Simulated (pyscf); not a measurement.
## Hydrogen abstraction: H₂C=S + H• → •HC=S + H₂

Gas phase, doublet surface, charge 0. Bonds broken: C1–H3. Bonds formed: H3–H5. Structures and frequencies: ωB97X-D3(BJ)/def2-SVP in PySCF.

Transition state (Å):

```xyz
5

C     -1.3625    -0.0334     0.2205
S     -0.8802     0.7142     1.5267
H     -0.9264    -1.2194    -0.0890
H     -2.0765     0.3333    -0.5360
H     -0.6014    -2.1363    -0.3466
```

One imaginary mode, 1613i cm⁻¹; descent along it reached the two sides named.

```json
[
 {"bond": "C1–H3", "change": "breaks", "reactant side (Å)": "1.101", "saddle": "1.301", "product side": "2.9"},
 {"bond": "H3–H5", "change": "forms", "reactant side (Å)": "3.1", "saddle": "1.006", "product side": "0.761"}
]
```

Electronic energies relative to the separated reactants (kcal/mol):

| level | barrier | reaction energy | reverse barrier |
|---|---|---|---|
| ωB97X-D3(BJ)/def2-TZVP | 8.7 | -9.2 | 18.0 |
| PBE/def2-TZVP | 1.0 | -10.4 | 11.3 |
| r²SCAN/def2-TZVP | 0.4 | -13.0 | 13.5 |
| B3LYP-D3(BJ)/def2-TZVP | 2.1 | -13.0 | 15.1 |
| PBE0-D3(BJ)/def2-TZVP | 4.9 | -8.4 | 13.3 |
| M06-2X/def2-TZVP | 9.6 | -9.2 | 18.8 |
| ωB97M-D3(BJ)/def2-TZVP | 8.3 | -9.4 | 17.7 |
| HF/def2-TZVP | 18.7 | -6.2 | 24.9 |

With ωB97M-D3(BJ)/def2-TZVP energies and thermal terms (ideal gas, 1 atm, RRHO with modes under 100 cm⁻¹ raised to 100, one conformer, R ln 2 for chiral ones without a mode under 150 cm⁻¹), in kcal/mol:

| T (K) | ΔH‡ | ΔG‡ | ΔH | ΔG |
|---|---|---|---|---|
| 298 | 5.8 | 12.0 | -10.7 | -12.2 |
| 600 | 5.5 | 18.4 | -10.4 | -13.9 |
| 900 | 5.4 | 24.9 | -10.6 | -15.5 |
| 1200 | 5.4 | 31.4 | -11.0 | -17.1 |

The same reactants have a lower exit, to H₃C–S• (no saddle found, reaction energy -58.0 kcal/mol at ωB97M-D3(BJ)/def2-TZVP, against -9.4 kcal/mol here). This is the saddle that the search found; another between the same sides may lie lower. The angle at the transferred H is 179°.
